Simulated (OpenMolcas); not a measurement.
**NClO (nitrosyl chloride), step by step**

Wanted: a single-point energy (HF/STO-3G), then a single-point energy (CASSCF(2,2)/STO-3G), then a single-point energy (CASPT2(2,2)/STO-3G), then the energy (SC-NEVPT2(2,2)/STO-3G), then the energy (MRCI(2,2)/STO-3G) of NClO (nitrosyl chloride). 

The results are computed with OpenMolcas 26.06.

2 further runs of the same task are left out: 1 for a known fault of the program, 1 set aside as unsound or not needed.

## Step 1: Starting point

NClO has 3 atoms, charge 0, and is taken as a singlet. SMILES: `O=NCl`. Geometry: relaxed at GFN2-xTB.

Bond lengths: O1–N2 1.163 Å, N2–Cl3 1.793 Å. Angles: O1–N2–Cl3 115.6°.

## Step 2: A single-point energy at HF/STO-3G (run 1)

step1.input

```
* ClNO Hartree-Fock

&gateway
 baslib = $CurrDir
 coord
 3
 angstrom
 O        0.995450      -0.326040       0.512650
 N        0.005860      -0.551390      -0.056070
 Cl      -1.001310       0.877440      -0.456580
 basis = STO-3G
 group = NoSym

&seward

&scf
 prorbitals = 1 1
```

The basis set STO-3G is read from a file made from the Basis Set Exchange's data (not shown).

Command:

```
$ export MOLCAS_MEM=1860
$ pymolcas step1.input > step1.log
```

Standard output:

```text
--- Start Module: gateway ---
[...]
--- Stop Module: gateway /rc=_RC_ALL_IS_WELL_ ---
--- Start Module: seward ---
[...]
      Basis functions           19
--- Stop Module: seward /rc=_RC_ALL_IS_WELL_ ---
--- Start Module: scf ---
[...]
       Convergence after  12 Iterations
[...]
::    Total SCF energy                               -582.0665093237
[...]
      Total spin, S                                     0.0000000000
[...]
      Total electronic charge=   32.000000
      Total            charge=   -0.000000
[...]
      Dipole Moment (debye):
      Origin of the operator (angstrom)=   -0.2926    0.2732   -0.1316
                   X=  1.0688E+00               Y= -6.7432E-01               Z=  5.1554E-01           Total=  1.3648E+00
      Quadrupole Moment (debye*angstrom):
[...]
--- Stop Module: scf /rc=_RC_ALL_IS_WELL_ ---
[...]
```

It took 1.4 s on 1 thread of Arm Neoverse V2, shared host; peak memory 0.37 GiB.

## Step 3: A single-point energy at CASSCF(2,2)/STO-3G (run 2)

step2.inp

```
* ClNO CASSCF

&GATEWAY
  BasLib=$CurrDir
  Coord
  3
  angstrom
  O        0.995450      -0.326040       0.512650
  N        0.005860      -0.551390      -0.056070
  Cl      -1.001310       0.877440      -0.456580
  Basis=STO-3G
  Group=NoSym

&SEWARD

&RASSCF
  FileOrb=$CurrDir/step1.ScfOrb
  Spin=1
  Nactel=2 0 0
  Inactive=15
  Ras2=2
  OrbListing=Nothing
```

The basis set STO-3G is read from a file made from the Basis Set Exchange's data (not shown).

Command:

```
$ export MOLCAS_MEM=1860
$ pymolcas step2.inp > step2.log
```

Standard output:

```text
--- Start Module: gateway ---
[...]
--- Stop Module: gateway /rc=_RC_ALL_IS_WELL_ ---
--- Start Module: seward ---
[...]
      Basis functions           19
--- Stop Module: seward /rc=_RC_ALL_IS_WELL_ ---
--- Start Module: rasscf ---
[...]
      Number of active orbitals                  2
[...]
      Spin quantum number                      0.0
[...]
      Active orbitals                            2
[...]
      Number of CSFs                             3
[...]
      Number of root(s) required                 1
[...]
      Convergence after 17 iterations
[...]
      printout of CI-coefficients larger than  0.05 for root  1
      energy=    -582.072843
      conf/sym  11     Coeff  Weight
             1  20   0.99711 0.99422
             3  02  -0.07604 0.00578
      Natural orbitals and occupation numbers for root  1
      sym 1:   1.988437   0.011563
      ************************************************************************************************************************
      *                                                    Final results                                                     *
[...]
::    RASSCF root number  1 Total energy:   -582.07284339
[...]
      Total electronic charge=   32.000000
      Total            charge=   -0.000000
[...]
      Dipole Moment (debye):
      Origin of the operator (angstrom)=   -0.2926    0.2732   -0.1316
                   X=  1.0666E+00               Y= -7.0350E-01               Z=  5.1122E-01           Total=  1.3762E+00
      Quadrupole Moment (debye*angstrom):
[...]
--- Stop Module: rasscf /rc=_RC_ALL_IS_WELL_ ---
[...]
```

Run time: 1.5 s. Hardware: 1 thread of Arm Neoverse V2, shared host; peak memory 0.37 GiB.

## Step 4: A single-point energy at CASPT2(2,2)/STO-3G (run 3)

step3.inp

```
* ClNO CASPT2

&GATEWAY
  BASLIB=$CurrDir
  COORD
  3
  angstrom
  O        0.995450      -0.326040       0.512650
  N        0.005860      -0.551390      -0.056070
  Cl      -1.001310       0.877440      -0.456580
  BASIS=STO-3G
  GROUP=NoSym

&SEWARD

&RASSCF
  FILEORB=$CurrDir/step2.RasOrb
  SPIN=1
  NACTEL=2 0 0
  INACTIVE=15
  RAS2=2
  ORBLISTING=Nothing

&CASPT2
  IMAGINARY=0.1
  FROZEN=7
```

The basis set STO-3G is read from a file made from the Basis Set Exchange's data (not shown).

Command:

```
$ export MOLCAS_MEM=1860
$ pymolcas step3.inp > step3.log
```

Standard output:

```text
--- Start Module: gateway ---
[...]
--- Stop Module: gateway /rc=_RC_ALL_IS_WELL_ ---
[...]
      Basis functions           19
[...]
--- Start Module: rasscf ---
[...]
      Number of active orbitals                  2
[...]
      Spin quantum number                      0.0
[...]
      Active orbitals                            2
[...]
      Number of CSFs                             3
[...]
      Number of root(s) required                 1
[...]
      Convergence after  4 iterations
[...]
      printout of CI-coefficients larger than  0.05 for root  1
      energy=    -582.072843
      conf/sym  11     Coeff  Weight
             1  20   0.99711 0.99422
             3  02  -0.07604 0.00578
      Natural orbitals and occupation numbers for root  1
      sym 1:   1.988437   0.011563
      ************************************************************************************************************************
      *                                                    Final results                                                     *
[...]
::    RASSCF root number  1 Total energy:   -582.07284339
[...]
      Total electronic charge=   32.000000
      Total            charge=   -0.000000
[...]
      Dipole Moment (debye):
      Origin of the operator (angstrom)=   -0.2926    0.2732   -0.1316
                   X=  1.0666E+00               Y= -7.0349E-01               Z=  5.1122E-01           Total=  1.3762E+00
      Quadrupole Moment (debye*angstrom):
[...]
--- Stop Module: rasscf /rc=_RC_ALL_IS_WELL_ ---
--- Start Module: caspt2 ---
[...]
 ###    WARNING: User changed nr of frozen orbitals.                         ###
 ###############################################################################
[...]
      E2 (Variational):          -0.1355568961
      Total energy:            -582.2084002882
[...]
      Reference weight:           0.93487
[...]
::    CASPT2 Root  1     Total energy:   -582.20840029
[...]
--- Stop Module: caspt2 /rc=_RC_ALL_IS_WELL_ ---
[...]
```

It took 1.4 s on 1 thread of Arm Neoverse V2, shared host; peak memory 0.37 GiB.

## Step 5: A single-point energy at SC-NEVPT2(2,2)/STO-3G (run 4)

step4.input

```
&gateway
 baslib=$CurrDir
 coord
 3
 angstrom
 O        0.995450      -0.326040       0.512650
 N        0.005860      -0.551390      -0.056070
 Cl      -1.001310       0.877440      -0.456580
 basis=STO-3G
 group=NoSym

&seward

&rasscf
 fileorb=$CurrDir/step2.RasOrb
 spin=1
 nactel=2 0 0
 inactive=15
 ras2=2
 orblisting=Nothing

&caspt2
 sc-nevpt2
 frozen=7
```

The basis set STO-3G is read from a file made from the Basis Set Exchange's data (not shown).

Command:

```
$ export MOLCAS_MEM=1860
$ pymolcas step4.input > step4.log
```

Standard output:

```text
--- Start Module: gateway ---
[...]
--- Stop Module: gateway /rc=_RC_ALL_IS_WELL_ ---
[...]
      Basis functions           19
[...]
--- Start Module: rasscf ---
[...]
      Number of active orbitals                  2
[...]
      Spin quantum number                      0.0
[...]
      Active orbitals                            2
[...]
      Number of CSFs                             3
[...]
      Number of root(s) required                 1
[...]
      Convergence after  4 iterations
[...]
      printout of CI-coefficients larger than  0.05 for root  1
      energy=    -582.072843
      conf/sym  11     Coeff  Weight
             1  20   0.99711 0.99422
             3  02  -0.07604 0.00578
      Natural orbitals and occupation numbers for root  1
      sym 1:   1.988437   0.011563
      ************************************************************************************************************************
      *                                                    Final results                                                     *
[...]
::    RASSCF root number  1 Total energy:   -582.07284339
[...]
      Total electronic charge=   32.000000
      Total            charge=   -0.000000
[...]
      Dipole Moment (debye):
      Origin of the operator (angstrom)=   -0.2926    0.2732   -0.1316
                   X=  1.0666E+00               Y= -7.0349E-01               Z=  5.1122E-01           Total=  1.3762E+00
      Quadrupole Moment (debye*angstrom):
[...]
--- Stop Module: rasscf /rc=_RC_ALL_IS_WELL_ ---
--- Start Module: caspt2 ---
[...]
 ###    WARNING: User changed nr of frozen orbitals.                         ###
 ###############################################################################
[...]
      E2 (Variational):          -0.1275119315
[...]
      E2 (Variational):          -0.1275102181
      Total energy:            -582.2003536102
[...]
      Reference weight:           0.94254
[...]
::    SC-NEVPT2 Root  1     Total energy:   -582.20035361
[...]
--- Stop Module: caspt2 /rc=_RC_ALL_IS_WELL_ ---
[...]
```

Run time: 1.4 s. Hardware: 1 thread of Arm Neoverse V2, shared host; peak memory 0.37 GiB.

## Step 6: The energy at MRCI(2,2)/STO-3G (run 5)

step5.inp

```
&GATEWAY
BASLIB
$CurrDir
COORD
3
angstrom
O        0.995450      -0.326040       0.512650
N        0.005860      -0.551390      -0.056070
Cl      -1.001310       0.877440      -0.456580
BASIS
STO-3G
GROUP
NoSym
&SEWARD
&RASSCF
FILEORB
$CurrDir/step2.RasOrb
SPIN
1
NACTEL
2 0 0
INACTIVE
15
RAS2
2
ORBLISTING
Nothing
&MOTRA
LUMORB
FROZEN
7
&GUGA
ELECTRONS
18
SPIN
1
INACTIVE
8
ACTIVE
2
CIALL
1
&MRCI
SDCI
```

The basis set STO-3G is read from a file made from the Basis Set Exchange's data (not shown).

Command:

```
$ export MOLCAS_MEM=1860
$ pymolcas step5.inp > step5.log
```

Standard output:

```text
--- Start Module: gateway ---
[...]
--- Stop Module: gateway /rc=_RC_ALL_IS_WELL_ ---
[...]
      Basis functions           19
[...]
      Number of active orbitals                  2
[...]
      Spin quantum number                      0.0
[...]
      Active orbitals                            2
[...]
      Number of CSFs                             3
[...]
      Number of root(s) required                 1
[...]
      Convergence after  4 iterations
[...]
      printout of CI-coefficients larger than  0.05 for root  1
      energy=    -582.072843
      conf/sym  11     Coeff  Weight
             1  20   0.99711 0.99422
             3  02  -0.07604 0.00578
      Natural orbitals and occupation numbers for root  1
      sym 1:   1.988437   0.011563
      ************************************************************************************************************************
      *                                                    Final results                                                     *
[...]
::    RASSCF root number  1 Total energy:   -582.07284339
[...]
      Dipole Moment (debye):
      Origin of the operator (angstrom)=   -0.2926    0.2732   -0.1316
                   X=  1.0666E+00               Y= -7.0349E-01               Z=  5.1122E-01           Total=  1.3762E+00
      Quadrupole Moment (debye*angstrom):
[...]
      *** WARNING: Default frozen orbitals is overwritten by user input.
      *** Default values:   7
[...]
--- Start Module: guga ---
[...]
--- Stop Module: guga /rc=_RC_ALL_IS_WELL_ ---
--- Start Module: mrci ---
[...]
       (But an ACPF correction will be computed)
       USE THE DEFAULT ACPF G-VALUE GFAC=  0.11111111111111110
[...]
                      CI ENERGY:  -582.22064890
[...]
                ACPF CORRECTION:    -0.01358696
[...]
      Total electronic charge=   32.000000
      Total            charge=   -0.000000
[...]
     ACPF CORRECTION:     -0.01358696
[...]
  CI State   1     Total energy:   -582.22064890     QDav:     -0.01546301     QACPF:     -0.01358696
[...]
--- Stop Module: mrci /rc=_RC_ALL_IS_WELL_ ---
[...]
```

It took 1.5 s on 1 thread of Arm Neoverse V2, shared host; peak memory 0.37 GiB.

## Step 7: Results

| quantity | value |
| --- | --- |
| run 1, HF/STO-3G: total energy | -582.06651 Eh |
| run 1, HF/STO-3G: dipole moment | 1.36 D |
| run 1, HF/STO-3G: HOMO energy | -9.80 eV |
| run 1, HF/STO-3G: LUMO energy | 4.31 eV |
| run 1, HF/STO-3G: HOMO–LUMO gap | 14.11 eV |
| run 2, CASSCF(2,2)/STO-3G: total energy | -582.07284 Eh |
| run 2, CASSCF(2,2)/STO-3G: dipole moment (CASSCF density) | 1.38 D |
| run 3, CASPT2(2,2)/STO-3G: total energy | -582.20840 Eh |
| run 3, CASPT2(2,2)/STO-3G: dipole moment (CASSCF density) | 1.38 D |
| run 4, SC-NEVPT2(2,2)/STO-3G: total energy | -582.20035 Eh |
| run 4, SC-NEVPT2(2,2)/STO-3G: dipole moment (CASSCF density) | 1.38 D |
| run 5, MRCI(2,2)/STO-3G: total energy | -582.22065 Eh |
| run 5, MRCI(2,2)/STO-3G: dipole moment (CASSCF density) | 1.38 D |

In words: Mulliken charges (run 1, HF/STO-3G) run from -0.12 on Cl3 to +0.14 on N2. Mulliken charges (run 2, CASSCF(2,2)/STO-3G) run from -0.13 on Cl3 to +0.15 on N2. Mulliken charges (run 3, CASPT2(2,2)/STO-3G) of the CASSCF density run from -0.13 on Cl3 to +0.15 on N2; they depend strongly on the basis. Mulliken charges (run 4, SC-NEVPT2(2,2)/STO-3G) of the CASSCF density run from -0.13 on Cl3 to +0.15 on N2; they depend strongly on the basis.
